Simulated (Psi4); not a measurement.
# A workflow on C3H4O3 (ethylene carbonate), part 3 of 3

Psi4 1.11. The steps go on from the part before.

### Step 6. The doublet cation: a geometry optimisation at UBP86-D3(BJ)/STO-3G (density fitting) (run 5)

Input file calc.py:

```python
import psi4

psi4.set_memory(1600000000)
psi4.set_num_threads(1)
psi4.core.set_output_file('c3h4o3.out', False)

molecule = psi4.geometry("""
1 2
O     -1.509431    -0.498058     2.290191
C     -0.830536    -0.274063     1.260179
O     -0.709234    -1.214289     0.147054
C      0.197986    -0.590250    -0.854613
C      0.564189     0.841761    -0.301824
O     -0.072367     0.956377     1.038874
H      1.106084    -1.231921    -0.973727
H     -0.332344    -0.532929    -1.836793
H      1.668438     0.973830    -0.190449
H      0.170348     1.653126    -0.962996
symmetry c1
""")

options = {'basis': 'STO-3G', 'reference': 'uks', 'd_convergence': 1e-06, 'maxiter': 100, 'soscf': True, 'soscf_start_convergence': 0.001}
psi4.set_options(options)

e_tot, wfn = psi4.optimize('bp86-d3bj', molecule=molecule, return_wfn=True)
print('E =', round(e_tot, 9))
print(molecule.to_string(dtype='xyz', units='Angstrom'))
```

The run is started by

```sh
$ python calc.py
```

c3h4o3.out:

```text
gradient() will perform analytic gradient computation.

   => Loading Basis Set <=

    Name: STO-3G
    Role: ORBITAL
    Keyword: BASIS

   => BP86-D3(BJ): Empirical Dispersion <=

        s6 =       1.000000
        s8 =       3.282200
        a1 =       0.394600
        a2 =       4.851600

         ---------------------------------------------------------
                                   SCF
                              UKS Reference
                        1 Threads,   1525 MiB Core
         ---------------------------------------------------------

  ==> Geometry <==

    Molecular point group: c1
    Full point group: C1

    Geometry (in Angstrom), charge = 1, multiplicity = 2:

       Center              X                  Y                   Z               Mass
    ------------   -----------------  -----------------  -----------------  -----------------
         O           -1.113682423349    -0.367474448672     1.689730617277    15.994914619570
         C           -0.434787423349    -0.143479448672     0.659718617277    12.000000000000
         O           -0.313485423349    -1.083705448672    -0.453406382723    15.994914619570
         C            0.593734576651    -0.459666448672    -1.455073382723    12.000000000000
         C            0.959937576651     0.972344551328    -0.902284382723    12.000000000000
         O            0.323381576651     1.086960551328     0.438413617277    15.994914619570
         H            1.501832576651    -1.101337448672    -1.574187382723     1.007825032230
         H            0.063404576651    -0.402345448672    -2.437253382723     1.007825032230
         H            2.064186576651     1.104413551328    -0.790909382723     1.007825032230
         H            0.566096576651     1.783709551328    -1.563456382723     1.007825032230

  Running in c1 symmetry.

  Rotational constants: A =      0.23613  B =      0.11765  C =      0.08105 [cm^-1]
  Rotational constants: A =   7078.97556  B =   3526.96742  C =   2429.87397 [MHz]
  Nuclear repulsion =  233.897813727325882

  Charge       = 1
  Multiplicity = 2
  Electrons    = 45
  Nalpha       = 23
  Nbeta        = 22

  ==> Algorithm <==

  SCF Algorithm Type is DF.
  DIIS enabled.
  MOM disabled.
  Fractional occupation disabled.
  Guess Type is SAD.
  Energy threshold   = 1.00e-08
  Density threshold  = 1.00e-06
  Integral threshold = 1.00e-12

  ==> Primary Basis <==

  Basis Set: STO-3G
    Blend: STO-3G
    Number of shells: 22
    Number of basis functions: 34
    Number of Cartesian functions: 34
    Spherical Harmonics?: true
    Max angular momentum: 1

  ==> DFT Potential <==

   => LibXC <=

    Version 7.1.2

   => Composite Functional: BP86-D3BJ2B <=

    BP86 GGA Exchange-Correlation Functional

    Deriv               =              1
    GGA                 =           TRUE
    Meta                =          FALSE

    Exchange Hybrid     =          FALSE
    MP2 Hybrid          =          FALSE

   => Exchange Functionals <=

    1.0000     XC_GGA_X_B88

   => Correlation Functionals <=

    1.0000     XC_GGA_C_P86

   => LibXC Density Thresholds  <==

    XC_GGA_C_P86:  1.00E-15
    XC_GGA_X_B88:  1.00E-15

   => Molecular Quadrature <=

    Radial Scheme          =       TREUTLER
    Pruning Scheme         =           NONE
    Nuclear Scheme         =       TREUTLER

    Blocking Scheme        =         OCTREE
    BS radius alpha        =              1
    Pruning alpha          =              1
    Radial Points          =             75
    Spherical Points       =            302
    Total Points           =         210642
    Total Blocks           =           1650
    Max Points             =            256
    Max Functions          =             33
    Weights Tolerance      =       1.00E-15

   => Loading Basis Set <=

    Name: (STO-3G AUX)
    Role: JKFIT
    Keyword: DF_BASIS_SCF

  ==> Integral Setup <==

  DFHelper Memory: AOs need 0.007 GiB; user supplied 0.938 GiB.
  SCF_SUBTYPE=INCORE selected. In-core MEM_DF algorithm will be used.
  Using in-core AOs.

  ==> MemDFJK: Density-Fitted J/K Matrices <==

    J tasked:                   Yes
    K tasked:                    No
    wK tasked:                   No
    Memory [MiB]:               961
    Algorithm:                 Core
    Schwarz Cutoff:           1E-12
    Mask sparsity (%):       1.5571
    Fitting Condition:        1E-10

   => Auxiliary Basis Set <=

  Basis Set: (STO-3G AUX)
    Blend: DEF2-UNIVERSAL-JKFIT
    Number of shells: 174
    Number of basis functions: 528
    Number of Cartesian functions: 626
    Spherical Harmonics?: true
    Max angular momentum: 4

  Cached 100.0% of DFT collocation blocks in 0.179 [GiB].

  Minimum eigenvalue in the overlap matrix is 2.3883750757E-01.
  Reciprocal condition number of the overlap matrix is 1.0376662363E-01.
    Using symmetric orthogonalization.

  ==> Pre-Iterations <==

  SCF Guess: Superposition of Atomic Densities via on-the-fly atomic UHF (no occupation information).

   -------------------------
    Irrep   Nso     Nmo
   -------------------------
     A         34      34
   -------------------------
    Total      34      34
   -------------------------

  ==> Iterations <==

                           Total Energy        Delta E     RMS |[F,P]|

   @DF-UKS iter SAD:  -335.51704121214902   -3.35517e+02   0.00000e+00
   @DF-UKS iter   1:  -337.38001551786476   -1.86297e+00   1.70233e-02 DIIS/ADIIS
   @DF-UKS iter   2:  -332.83639874834432    4.54362e+00   7.92141e-02 DIIS/ADIIS
   @DF-UKS iter   3:  -336.90671641552314   -4.07032e+00   3.17642e-02 DIIS/ADIIS
   @DF-UKS iter   4:  -337.57281284920941   -6.66096e-01   6.46001e-03 DIIS/ADIIS
   @DF-UKS iter   5:  -337.39536379930917    1.77449e-01   1.57527e-02 DIIS/ADIIS
   @DF-UKS iter   6:  -337.53128416050720   -1.35920e-01   9.37955e-03 DIIS/ADIIS
   @DF-UKS iter   7:  -337.55802670892865   -2.67425e-02   8.22351e-03 DIIS/ADIIS
   @DF-UKS iter   8:  -337.57194682818647   -1.39201e-02   7.09814e-03 DIIS/ADIIS
   @DF-UKS iter   9:  -337.51286124855108    5.90856e-02   1.06015e-02 DIIS/ADIIS
[... 81 lines of further cycles ...]
   @DF-UKS iter  91:  -337.59226321964280    2.96995e-03   5.56305e-03 DIIS/ADIIS
   @DF-UKS iter  92:  -337.57969976380355    1.25635e-02   6.44064e-03 DIIS/ADIIS
   @DF-UKS iter  93:  -337.57972576329797   -2.59995e-05   6.44704e-03 DIIS/ADIIS
   @DF-UKS iter  94:  -337.58116645632572   -1.44069e-03   6.33104e-03 DIIS/ADIIS
   @DF-UKS iter  95:  -337.60445578572694   -2.32893e-02   4.06579e-03 DIIS/ADIIS
   @DF-UKS iter  96:  -337.58604012487262    1.84157e-02   5.91529e-03 DIIS/ADIIS
   @DF-UKS iter  97:  -337.58241321201899    3.62691e-03   6.10781e-03 DIIS/ADIIS
   @DF-UKS iter  98:  -337.58147140470123    9.41807e-04   6.33149e-03 DIIS/ADIIS
   @DF-UKS iter  99:  -337.57853762519466    2.93378e-03   6.43850e-03 DIIS/ADIIS
   @DF-UKS iter 100:  -337.57837353938152    1.64086e-04   6.45207e-03 DIIS/ADIIS

PsiException: Could not converge SCF iterations in 100 iterations.

  Failed to converge.
```

On the terminal:

```text
Some dependencies such as QCElemental have not yet finished migration to pydantic v2. If issues are encountered please downgrade pydantic or upgrade QCElemental as appropriate
psi4.driver.p4util.exceptions.SCFConvergenceError: Could not converge SCF iterations in 100 iterations.
```

Run time: 29 s. Hardware: 1 thread of INTEL XEON PLATINUM 8581C at 2.10GHz (Emerald Rapids), shared host; peak memory 0.42 GiB.

No converged result was reached.

### Step 7. The doublet cation: a geometry optimisation at UBP86-D3(BJ)/STO-3G (density fitting) (run 6)

calc.py: that of step 6 with these lines changed.

```diff
@@ -21,3 +21,3 @@
 
-options = {'basis': 'STO-3G', 'reference': 'uks', 'd_convergence': 1e-06, 'maxiter': 100, 'soscf': True, 'soscf_start_convergence': 0.001}
+options = {'basis': 'STO-3G', 'reference': 'uks', 'd_convergence': 1e-06, 'maxiter': 150, 'damping_percentage': 30, 'guess': 'sap'}
 psi4.set_options(options)
```

The run is started by

```sh
$ python calc.py
```

c3h4o3.out:

```text
gradient() will perform analytic gradient computation.

   => Loading Basis Set <=

    Name: STO-3G
    Role: ORBITAL
    Keyword: BASIS

   => BP86-D3(BJ): Empirical Dispersion <=

        s6 =       1.000000
        s8 =       3.282200
        a1 =       0.394600
        a2 =       4.851600

         ---------------------------------------------------------
                                   SCF
                              UKS Reference
                        1 Threads,   1525 MiB Core
         ---------------------------------------------------------

  ==> Geometry <==

    Molecular point group: c1
    Full point group: C1

    Geometry (in Angstrom), charge = 1, multiplicity = 2:

       Center              X                  Y                   Z               Mass
    ------------   -----------------  -----------------  -----------------  -----------------
         O           -1.113682423349    -0.367474448672     1.689730617277    15.994914619570
         C           -0.434787423349    -0.143479448672     0.659718617277    12.000000000000
         O           -0.313485423349    -1.083705448672    -0.453406382723    15.994914619570
         C            0.593734576651    -0.459666448672    -1.455073382723    12.000000000000
         C            0.959937576651     0.972344551328    -0.902284382723    12.000000000000
         O            0.323381576651     1.086960551328     0.438413617277    15.994914619570
         H            1.501832576651    -1.101337448672    -1.574187382723     1.007825032230
         H            0.063404576651    -0.402345448672    -2.437253382723     1.007825032230
         H            2.064186576651     1.104413551328    -0.790909382723     1.007825032230
         H            0.566096576651     1.783709551328    -1.563456382723     1.007825032230

  Running in c1 symmetry.

  Rotational constants: A =      0.23613  B =      0.11765  C =      0.08105 [cm^-1]
  Rotational constants: A =   7078.97556  B =   3526.96742  C =   2429.87397 [MHz]
  Nuclear repulsion =  233.897813727325882

  Charge       = 1
  Multiplicity = 2
  Electrons    = 45
  Nalpha       = 23
  Nbeta        = 22

  ==> Algorithm <==

  SCF Algorithm Type is DF.
  DIIS enabled.
  MOM disabled.
  Fractional occupation disabled.
  Guess Type is SAP.
  Energy threshold   = 1.00e-08
  Density threshold  = 1.00e-06
  Integral threshold = 1.00e-12

  ==> Primary Basis <==

  Basis Set: STO-3G
    Blend: STO-3G
    Number of shells: 22
    Number of basis functions: 34
    Number of Cartesian functions: 34
    Spherical Harmonics?: true
    Max angular momentum: 1

  ==> DFT Potential <==

   => LibXC <=

    Version 7.1.2

   => Composite Functional: BP86-D3BJ2B <=

    BP86 GGA Exchange-Correlation Functional

    Deriv               =              1
    GGA                 =           TRUE
    Meta                =          FALSE

    Exchange Hybrid     =          FALSE
    MP2 Hybrid          =          FALSE

   => Exchange Functionals <=

    1.0000     XC_GGA_X_B88

   => Correlation Functionals <=

    1.0000     XC_GGA_C_P86

   => LibXC Density Thresholds  <==

    XC_GGA_C_P86:  1.00E-15
    XC_GGA_X_B88:  1.00E-15

   => Molecular Quadrature <=

    Radial Scheme          =       TREUTLER
    Pruning Scheme         =           NONE
    Nuclear Scheme         =       TREUTLER

    Blocking Scheme        =         OCTREE
    BS radius alpha        =              1
    Pruning alpha          =              1
    Radial Points          =             75
    Spherical Points       =            302
    Total Points           =         210642
    Total Blocks           =           1650
    Max Points             =            256
    Max Functions          =             33
    Weights Tolerance      =       1.00E-15

   => Loading Basis Set <=

    Name: (STO-3G AUX)
    Role: JKFIT
    Keyword: DF_BASIS_SCF

  ==> Integral Setup <==

  DFHelper Memory: AOs need 0.007 GiB; user supplied 0.938 GiB.
  SCF_SUBTYPE=INCORE selected. In-core MEM_DF algorithm will be used.
  Using in-core AOs.

  ==> MemDFJK: Density-Fitted J/K Matrices <==

    J tasked:                   Yes
    K tasked:                    No
    wK tasked:                   No
    Memory [MiB]:               961
    Algorithm:                 Core
    Schwarz Cutoff:           1E-12
    Mask sparsity (%):       1.5571
    Fitting Condition:        1E-10

   => Auxiliary Basis Set <=

  Basis Set: (STO-3G AUX)
    Blend: DEF2-UNIVERSAL-JKFIT
    Number of shells: 174
    Number of basis functions: 528
    Number of Cartesian functions: 626
    Spherical Harmonics?: true
    Max angular momentum: 4

  Cached 100.0% of DFT collocation blocks in 0.179 [GiB].

  Minimum eigenvalue in the overlap matrix is 2.3883750757E-01.
  Reciprocal condition number of the overlap matrix is 1.0376662363E-01.
    Using symmetric orthogonalization.

  ==> Pre-Iterations <==

  ==> SAP guess <==

   => Molecular Quadrature <=

    Radial Scheme          =       TREUTLER
    Pruning Scheme         =           NONE
    Nuclear Scheme         =       TREUTLER

    Blocking Scheme        =         OCTREE
    BS radius alpha        =              1
    Pruning alpha          =              1
    Radial Points          =             75
    Spherical Points       =            302
    Total Points           =         210642
    Total Blocks           =           1650
    Max Points             =            256
    Max Functions          =             33
    Weights Tolerance      =       1.00E-15

   -------------------------------------------------------
    Irrep   Nso     Nmo     Nalpha   Nbeta   Ndocc  Nsocc
   -------------------------------------------------------
     A         34      34      23      22      22       1
   -------------------------------------------------------
    Total      34      34      23      22      22       1
   -------------------------------------------------------

  ==> Iterations <==

                           Total Energy        Delta E     RMS |[F,P]|

   @DF-UKS iter   1:  -335.20205689427343   -3.35202e+02   5.86994e-02 DIIS/ADIIS
   @DF-UKS iter   2:  -330.07714428147011    5.12491e+00   6.85831e-02 DIIS/ADIIS/DAMP=30%
   @DF-UKS iter   3:  -336.33895765661237   -6.26181e+00   2.62916e-02 DIIS/ADIIS/DAMP=30%
   @DF-UKS iter   4:  -335.93301309343832    4.05945e-01   3.68328e-02 DIIS/ADIIS/DAMP=30%
   @DF-UKS iter   5:  -337.41541192711310   -1.48240e+00   2.15222e-02 DIIS/ADIIS/DAMP=30%
   @DF-UKS iter   6:  -337.23397948278148    1.81432e-01   1.75069e-02 DIIS/ADIIS/DAMP=30%
   @DF-UKS iter   7:  -337.66625127156391   -4.32272e-01   7.20488e-03 DIIS/ADIIS/DAMP=30%
   @DF-UKS iter   8:  -337.50066581309488    1.65585e-01   1.04863e-02 DIIS/ADIIS/DAMP=30%
   @DF-UKS iter   9:  -337.52806708989925   -2.74013e-02   9.29912e-03 DIIS/ADIIS/DAMP=30%
   @DF-UKS iter  10:  -337.62819292830903   -1.00126e-01   5.73047e-03 DIIS/ADIIS/DAMP=30%
[... 130 lines of further cycles ...]
   @DF-UKS iter 141:  -337.48372663293316   -1.45484e-02   1.13619e-02 DIIS/ADIIS/DAMP=30%
   @DF-UKS iter 142:  -337.49959787000967   -1.58712e-02   1.10378e-02 DIIS/ADIIS/DAMP=30%
   @DF-UKS iter 143:  -337.52274508669205   -2.31472e-02   1.02346e-02 DIIS/ADIIS/DAMP=30%
   @DF-UKS iter 144:  -337.62084192988505   -9.80968e-02   7.78151e-03 DIIS/ADIIS/DAMP=30%
   @DF-UKS iter 145:  -337.51146340747295    1.09379e-01   1.00898e-02 DIIS/ADIIS/DAMP=30%
   @DF-UKS iter 146:  -337.60355527471341   -9.20919e-02   7.36515e-03 DIIS/ADIIS/DAMP=30%
   @DF-UKS iter 147:  -337.59375139495762    9.80388e-03   4.55077e-03 DIIS/ADIIS/DAMP=30%
   @DF-UKS iter 148:  -337.58431564320381    9.43575e-03   6.88219e-03 DIIS/ADIIS/DAMP=30%
   @DF-UKS iter 149:  -337.56687827974861    1.74374e-02   8.08139e-03 DIIS/ADIIS/DAMP=30%
   @DF-UKS iter 150:  -337.57511783260975   -8.23955e-03   1.22684e-02 DIIS/ADIIS/DAMP=30%

PsiException: Could not converge SCF iterations in 150 iterations.

  Failed to converge.
```

Standard output:

```text
Some dependencies such as QCElemental have not yet finished migration to pydantic v2. If issues are encountered please downgrade pydantic or upgrade QCElemental as appropriate
psi4.driver.p4util.exceptions.SCFConvergenceError: Could not converge SCF iterations in 150 iterations.
```

Wall time 44 s (1 thread of INTEL XEON PLATINUM 8581C at 2.10GHz (Emerald Rapids), shared host); peak memory 0.43 GiB.

The run stopped without converging.

### Step 8. What came out

The summary covers parts 1 to 3.

```
                                                 quantity                      value
       run 1, BP86-D3(BJ)/STO-3G: total energy at the end              -337.90301 Eh
                 run 1, BP86-D3(BJ)/STO-3G: dipole moment                     3.56 D
                   run 1, BP86-D3(BJ)/STO-3G: HOMO energy                   -3.24 eV
                   run 1, BP86-D3(BJ)/STO-3G: LUMO energy                    2.25 eV
                 run 1, BP86-D3(BJ)/STO-3G: HOMO–LUMO gap                    5.48 eV
             run 1, BP86-D3(BJ)/STO-3G: dispersion energy              -26.19 kJ/mol
                      doublet cation, run 2: total energy              -337.62047 Eh
doublet cation, run 2: HOMO energy (highest over α and β)                  -11.82 eV
 doublet cation, run 2: LUMO energy (lowest over α and β)                  -11.77 eV
                 doublet cation, run 2: dispersion energy              -26.19 kJ/mol
                              doublet cation, run 2: ⟨S²⟩                      0.755
                                    doublet cation, run 3  no result (not converged)
                                    doublet cation, run 4  no result (not converged)
                                    doublet cation, run 5  no result (not converged)
                                    doublet cation, run 6  no result (not converged)
```

What this shows: The optimisation (run 1, BP86-D3(BJ)/STO-3G) took 11 steps and changed the energy by -1.131 eV. 4 of the 6 runs did not end normally.
